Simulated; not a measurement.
Computed with an electronic-structure code on PBE0-D4/def2-TZVP structures; ΔE is electronic, products minus reactants. CBS: MP2 limit from def2 TZ/QZ plus the TZ coupled-cluster correction, frozen cores. This one scheme is used for every species, atoms too. DFT in def2-TZVPP. Open shells (•) are unrestricted, without spin–orbit coupling. Spin–orbit coupling would lower the free atoms: a little for C, Cl, F, O.

Consider the atomization: `FC1(Cl)CO1` → 2 C• + Cl• + F• + 2 H• + O•.

| species | CAM-B3LYP-D4 energy (Eh) |
| --- | --- |
| `FC1(Cl)CO1` | -712.68451 |
| C• | -37.83702 |
| Cl• | -460.16616 |
| F• | -99.74685 |
| H• | -0.49881 |
| O• | -75.07325 |

(1) Work out ΔE.

(2) What do rigid-rotor, harmonic-oscillator terms from PBE0-D4/def2-TZVP frequencies (298.15 K, 1 bar) make of the CCSD(T)/CBS value? (An estimate is asked.)

Largest T1 diagnostic among the species: 0.012.

Answers

(1) ΔE = 2 × (-37.83702) + 2 × (-0.49881) + (-460.16616) + (-99.74685) + (-75.07325) − (-712.68451) = 1.02659 Eh = +27.93 eV. CCSD(T)/CBS gives +27.84 eV.

(2) The calculation gave: ΔZPE = -1.11 eV, ΔH = +27.03 eV, ΔS = 741 J/(mol·K), ΔG = +24.74 eV. Open shells count their whole term as degenerate.

From r2SCAN to r2SCAN0 (25 % exact exchange), in def2-TZVPP and without D4, ΔE moves by −0.89 eV: exact exchange takes away binding that semilocal exchange gives to molecules. The D4 term adds +0.22 eV with B3LYP and +0.11 eV with PBE0; it sums over pairs of atoms, weighted by their polarisabilities, and B3LYP, whose exchange is more repulsive, gets the larger term.

B3LYP here is the variant with VWN-RPA as its local correlation; programs differ in this.

For atomizations the MP2-based limit and the directly extrapolated one differ by several kJ/mol either way, and by 10 to 25 for some Ge, Se and Sn compounds, so smaller differences from it don't rank the levels.

Wall-clock times of runs on species here (7 atoms): PBE0-D4/def2-TZVPP single point, 3.1 s; CAM-B3LYP-D4/def2-TZVPP single point, 3.5 s; B3LYP-D4/def2-TZVPP single point, 4.7 s; PBE0-D4/def2-TZVP relaxation, 35 s; CCSD(T)/def2-TZVPP single point, 97 s; PBE0-D4/def2-TZVP vibrational analysis, 2 min. They ran on 2 threads of Arm Neoverse V1. The hosts were shared, so the times are rough. The program was a development build.
